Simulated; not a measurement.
Calculated with an electronic-structure code (gas phase, PBE0-D4/def2-TZVP geometries, no zero-point term in ΔE). CCSD(T)/CBS adds triple-zeta CCSD(T) − MP2 to the extrapolated MP2 energy (def2 sets, frozen cores). DFT in def2-TZVPP. B3LYP here is the variant with VWN-RPA as its local correlation; programs differ in this. One conformer a species, not always the lowest.

Reaction (isomerisation): `C=N/C(O)=C/F` → `N#CCOCF`

```csv
level,ΔE (kJ/mol),difference from CCSD(T)/CBS
PBE-D4,-35.7,32.0
r2SCAN-D4,-46.5,21.2
PBE0-D4,-46.6,21.1
B3LYP-D4,-53.0,14.7
PBE,-38.0,29.7
r2SCAN,-47.0,20.7
PBE0,-48.6,19.1
B3LYP,-56.9,10.8
MP2/def2-TZVPP,-85.6,-17.9
SCS-MP2/def2-TZVPP,-92.1,-24.4
CCSD/def2-TZVPP,-82.1,-14.4
HF/def2-QZVPP,-95.2,-27.5
MP2/def2-QZVPP,-80.1,-12.4
SCS-MP2/def2-QZVPP,-86.7,-19.0
HF/CBS(def2),-94.9,-27.2
MP2/CBS(def2),-77.2,-9.5
CCSD(T)/CBS,-67.7,0
```

Largest T1 diagnostic among the species: 0.014.

In def2-TZVPP, CCSD(T) changes the Hartree–Fock value by +21.0 kJ/mol (the triples alone add +5.9 kJ/mol) and MP2 changes it by +11.5 kJ/mol. From PBE to PBE0 (25 % exact exchange), in def2-TZVPP and without D4, ΔE moves by −10.5 kJ/mol.

CCSD(T)/CBS has its own doubt, a few kJ/mol and more with outer-core shells, so smaller differences from it don't rank the levels.

Wall-clock times of runs on species here (10 atoms): PBE-D4/def2-TZVPP single point (2 runs), 1.9 to 2.3 s each; B3LYP-D4/def2-TZVPP single point (2 runs), 3 to 3.8 s each; MP2/def2-QZVPP single point (2 runs), 17 to 22 s each; CCSD(T)/def2-TZVPP single point (2 runs), 2.5 to 3.3 min each. They ran on 4 threads of Arm Neoverse V1 or Arm Neoverse V2. The hosts were shared with other jobs. The program was a development build.
